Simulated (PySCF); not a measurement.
Substituent effects on chemical shifts

Parent skeleton `[cH:1]1[cH:2][cH:3][cH:4][cH:5][cH:6]1`; one hydrogen on atom 1 is replaced by X. Hydrogens on one atom are averaged.

- structure optimised with GFN2-xTB
- GIAO PBE0/pcSseg-1 shieldings
- code: PySCF 2.14.0 with density-fitted response routines
- no solvent, non-relativistic, equivalent nuclei averaged, a single conformation

References, each an isolated molecule treated in the same way: TMS for 13C, 1H.

Parent (X = H): C1 133.9, C2/C6 133.9, C3/C5 133.9, C4 133.9, H(C2)/H(C6) 7.66, H(C3)/H(C5) 7.66, H(C4) 7.66 ppm. Effects are Δδ = δ(X) − δ(H), positive for deshielding.

Q: Order these by the shift of C1, most shielded first.
A. X = SH
B. X = CHO
C. X = CH=NH
D. X = tBu
E. X = SO2CH3

A: C (+3.7 ppm), B (+6.9 ppm), A (+9.2 ppm), E (+15.9 ppm), D (+22.5 ppm).

Q: Order these by the shift of H(C4), most shielded first.
A. X = 2-thienyl
B. X = 2-pyridyl
C. X = SH
D. X = CHO

A: C (-0.42 ppm), A (-0.23 ppm), B (+0.00 ppm), D (+0.24 ppm).

Run times: 10 timed runs behind this (PBE0/pcSseg-1 NMR shielding; inputs of 12 to 24 atoms) took 15 to 52 s of wall time each (median 33 s), on one thread (processor not recorded).
